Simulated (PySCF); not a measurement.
**C3HOP (SMILES C#CP=C=O) at 5 levels**

Aim: a comparison of 5 runs (BP86/def2-SVP, PBE0/def2-SVP, PBE0/6-311G**, PBE/6-311+G**, CCSD/6-31G) of C3HOP. 

Program for the calculation: PySCF 2.14.0.

## (1) Starting point

C3HOP: 6 atoms, total charge 0, spin state singlet. SMILES: `C#CP=C=O`. Geometry: relaxed at GFN2-xTB.

Bond lengths: C1–C2 1.203 Å, C2–P3 1.766 Å, P3–C4 1.651 Å, C4–O5 1.160 Å, C1–H6 1.050 Å. Angles: C1–C2–P3 173.9°, C2–P3–C4 86.9°, P3–C4–O5 179.8°, C2–C1–H6 178.4°.

## (2) Energy and forces at BP86/def2-SVP (run 1)

Input file calc.py:

```python
import pyscf.grad
from pyscf import gto, dft

molecule = gto.M(
    atom='''
C        1.431860       0.801030       0.347270
C        0.298480       0.434740       0.515240
P       -1.363710      -0.002260       0.921630
C       -1.385090      -0.865230      -0.485860
O       -1.404480      -1.472270      -1.473890
H        2.422940       1.103990       0.175620
''',
    max_memory=1860,
    basis='def2-svp',
    charge=0,
    verbose=4,
)

mf = dft.RKS(molecule)
mf.xc = 'bp86'
mf.conv_tol = 1e-10
mf.grids.level = 5
mf.kernel()
if not mf.converged:
    mf = mf.newton().run(mf.mo_coeff, mf.mo_occ)

etot = mf.e_tot
print('E = %.10f Eh' % etot)
grad = mf.Gradients().kernel()
mf.analyze()
```

Started as:

```bash
$ OMP_NUM_THREADS=1 python calc.py
```

Log:

```text
PySCF version 2.14.0

[... 106 lines left out ...]
MO #4   energy= -9.93471586292232  occ= 2
[... 14 lines left out ...]
MO #19  energy= -0.295551286375184 occ= 2
[... 14 lines left out ...]
MO #34  energy= 0.41758669355206   occ= 0
[... 14 lines left out ...]
MO #49  energy= 0.834194459786433  occ= 0
[... 14 lines left out ...]
MO #64  energy= 1.66067072812666   occ= 0
[... 14 lines left out ...]
MO #79  energy= 3.585847270128     occ= 0
[... 88 lines left out ...]
Dipole moment(X, Y, Z, Debye):  0.35083,  0.21938,  0.12381
```

It took 22 s on 1 thread of Intel Xeon at 2.70GHz, shared host; peak memory 0.77 GiB.

## (3) Energy and forces at PBE0/def2-SVP (run 2)

Input file input.py:

```python
from pyscf import gto, dft

mol = gto.M(
    atom='''
C    1.431860   0.801030   0.347270
C    0.298480   0.434740   0.515240
P   -1.363710  -0.002260   0.921630
C   -1.385090  -0.865230  -0.485860
O   -1.404480  -1.472270  -1.473890
H    2.422940   1.103990   0.175620
''',
    max_memory=1860,
    spin=0,
    verbose=4,
    basis='def2-svp',
)

mf = dft.RKS(mol)
mf.xc = 'pbe0'
mf.conv_tol = 1e-10
mf.grids.level = 5
mf.kernel()
if not mf.converged:
    mf = mf.newton().run(mf.mo_coeff, mf.mo_occ)

e_tot = mf.e_tot
print('Final energy', e_tot)
grad = mf.nuc_grad_method().kernel()
mf.analyze()
```

Started as:

```bash
$ OMP_NUM_THREADS=1 python input.py
```

Log:

```text
PySCF version 2.14.0

[... 104 lines left out ...]
MO #4   energy= -10.2587665900999  occ= 2
[... 14 lines left out ...]
MO #19  energy= -0.343914287569137 occ= 2
[... 14 lines left out ...]
MO #34  energy= 0.473786843429519  occ= 0
[... 14 lines left out ...]
MO #49  energy= 0.904933144436943  occ= 0
[... 14 lines left out ...]
MO #64  energy= 1.74017192011944   occ= 0
[... 14 lines left out ...]
MO #79  energy= 3.70648286034466   occ= 0
[... 88 lines left out ...]
Dipole moment(X, Y, Z, Debye):  0.40662,  0.26671,  0.16403
```

Run time: 29 s. Hardware: 1 thread of Intel Xeon at 2.70GHz, shared host; peak memory 0.77 GiB.

Runs 3 to 4 aren't shown in full; the table further down has their settings and results.

## (4) The energy at CCSD/6-31G (run 5)

Input file calc.py:

```python
from pyscf import gto, scf, cc

mol = gto.M(
    atom='''
C        1.431860       0.801030       0.347270
C        0.298480       0.434740       0.515240
P       -1.363710      -0.002260       0.921630
C       -1.385090      -0.865230      -0.485860
O       -1.404480      -1.472270      -1.473890
H        2.422940       1.103990       0.175620
''',
    basis='6-31g',
    max_memory=1860,
    verbose=3,
)

mf = scf.RHF(mol)
mf.conv_tol = 1e-10
mf.kernel()
if not mf.converged:
    mf = mf.newton().run(mf.mo_coeff, mf.mo_occ)

mycc = cc.CCSD(mf, frozen=9)
mycc.kernel()
e_tot = mycc.e_tot
print('Final energy', e_tot)
mf.analyze()
```

Started as:

```bash
$ OMP_NUM_THREADS=1 python calc.py
```

Log:

```text
converged SCF energy = -529.527618326057
[... 8 lines left out ...]
MO #6   energy= -7.5446112940637   occ= 2
[... 8 lines left out ...]
MO #15  energy= -0.672381815973176 occ= 2
[... 8 lines left out ...]
MO #24  energy= 0.141390013575138  occ= 0
[... 8 lines left out ...]
MO #33  energy= 0.639176331780171  occ= 0
[... 8 lines left out ...]
MO #42  energy= 1.00546877702486   occ= 0
[... 8 lines left out ...]
MO #51  energy= 2.12699627696221   occ= 0
[... 7 lines left out ...]
Dipole moment(X, Y, Z, Debye):  0.75703,  0.45100,  0.23097
```

Wall time 2.9 s (1 thread of Intel Xeon at 2.70GHz, shared host); peak memory 0.15 GiB.

## (5) The series

```
run          level      task  integration grid  energy (Eh)  dipole moment (D) of the reference  HOMO energy (eV)  LUMO energy (eV)  wall time
  1  BP86/def2-SVP  gradient                 5  -531.180864                                0.43             -5.76             -2.99       22 s
  2  PBE0/def2-SVP  gradient                 5  -530.790808                                0.51             -6.73             -1.92       29 s
  3  PBE0/6-311G**  gradient                 5  -531.092481                                0.49             -6.74             -1.97       38 s
  4  PBE/6-311+G**  gradient                 5  -531.081968                                0.55             -5.83             -3.11       47 s
  5     CCSD/6-31G    energy                 –  -529.995973                                0.91             -8.91              2.13      2.9 s
```

## (6) Outcome

| quantity | value |
| --- | --- |
| run 5: total energy | -529.99597 Eh |
| run 5: dipole moment (Hartree–Fock density) | 0.91 D |
| run 5: HOMO energy (Hartree–Fock orbitals) | -8.91 eV |
| run 5: LUMO energy (Hartree–Fock orbitals) | 2.13 eV |
| run 5: HOMO–LUMO gap (Hartree–Fock orbitals) | 11.04 eV |
| run 5: correlation energy (9 core orbitals frozen) | -468.4 mEh |
| run 5: T1 diagnostic | 0.019 |

In words: Over runs 1, 2, 3, 4 the dipole moment (its size) runs from 0.43 D (BP86/def2-SVP) to 0.55 D (PBE/6-311+G**). The two ends differ in method and basis. Over runs 1, 2, 3, 4 the HOMO–LUMO gap runs from 2.71 eV (PBE/6-311+G**) to 4.80 eV (PBE0/def2-SVP). Totals of different functionals can't be ranked against each other. All runs together took 2.3 min, the longest 47 s.
